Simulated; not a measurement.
Run this with the program, Python API and show what comes out.

The script, `adiabatic_ch3nsi.py`:
```python
# -*- coding: utf-8 -*-
"""How CH3NSi relaxes after losing an electron."""

from dataclasses import dataclass
import itertools
import logging
import sys
import warnings

import dft as az
from ase.data import atomic_numbers, covalent_radii
import numpy as np

logging.basicConfig(stream=sys.stdout, format="[%(levelname)s] %(message)s")
log = logging.getLogger("dft_job")
log.setLevel(logging.INFO)


@dataclass(frozen=True)
class RunConfig:
    basis_set: str = "6-31G*"
    functional: str = "r2SCAN"
    charge: int = 1


opts = RunConfig()

warnings.simplefilter("ignore", az.DeckWarning)

geometry_ang = [
    ("C", (-0.4118, -0.9813, -0.1186)),
    ("N", (0.7376, -0.8962, 0.2569)),
    ("Si", (-0.025, 0.742, -0.0281)),
    ("H", (-1.0951, -1.7283, -0.3466)),
    ("H", (0.808, 1.363, -1.1135)),
    ("H", (0.0284, 1.4367, 1.3036)),
]
mol = az.Crystal.molecule()
for symbol, xyz in geometry_ang:
    mol = mol.atom(symbol, xyz)

calc = mol.calculation()
calc = calc.basis(gaussian=opts.basis_set).functional(opts.functional)
symbols = [site.symbol for site in mol.cartesian_sites]
start = np.array([site.position_ang for site in mol.cartesian_sites], dtype=float)
rep = calc.relax(force_tolerance=0.01).run(threads=1, backend="cpu").report
end = np.array(rep["positions_ang"])

minimum = az.Crystal.molecule()
for symbol, place in zip(symbols, end):
    minimum = minimum.atom(symbol, place.tolist())
ion = (
    minimum.calculation()
    .basis(gaussian=opts.basis_set)
    .functional(opts.functional)
    .charge(opts.charge)
    .spin("collinear", total=1)
)
vertical = ion.run(threads=1, backend="cpu").report
settled = ion.relax(force_tolerance=0.01, max_steps=80).run(threads=1, backend="cpu").report
log.info(f"vertical ionisation energy   {vertical['free_energy_ev'] - rep['free_energy_ev']:.3f} eV")
log.info(f"adiabatic, no zero point     {settled['free_energy_ev'] - rep['free_energy_ev']:.3f} eV")
log.info(f"relaxation energy of the ion {vertical['free_energy_ev'] - settled['free_energy_ev']:.3f} eV")
ionised = np.array(settled["positions_ang"])
# pairs closer than 1.2 times the sum of covalent radii, before or after
radius = [covalent_radii[atomic_numbers[s]] for s in symbols]
span = lambda where, i, j: np.linalg.norm(where[i] - where[j])
bonded = [(i, j) for i, j in itertools.combinations(range(len(symbols)), 2) if min(span(end, i, j), span(ionised, i, j)) < 1.2 * (radius[i] + radius[j])]
log.info("pair        before    after (A)")
for i, j in bonded:
    print(f"{symbols[i]}{i}-{symbols[j]}{j}".ljust(10), f"{span(end, i, j):8.4f} {span(ionised, i, j):8.4f}")
```

```console
$ python adiabatic_ch3nsi.py
[INFO] vertical ionisation energy   8.979 eV
[INFO] adiabatic, no zero point     8.524 eV
[INFO] relaxation energy of the ion 0.455 eV
[INFO] pair        before    after (A)
C0-N1        1.2810   1.2261
C0-Si2       1.7918   1.9800
C0-H3        1.0956   1.0937
N1-Si2       1.8294   1.8280
Si2-H4       1.4789   1.4668
Si2-H5       1.4789   1.4668
```

The energies are electronic: no zero-point or thermal terms, and the basis set is short of its limit. The product may relax into another structure. Each relaxation finds its nearest minimum, which needn't be the lowest. Wall time of the script: 52 s on 1 thread of Arm Neoverse V2, on a shared host, peak memory 0.23 GiB.
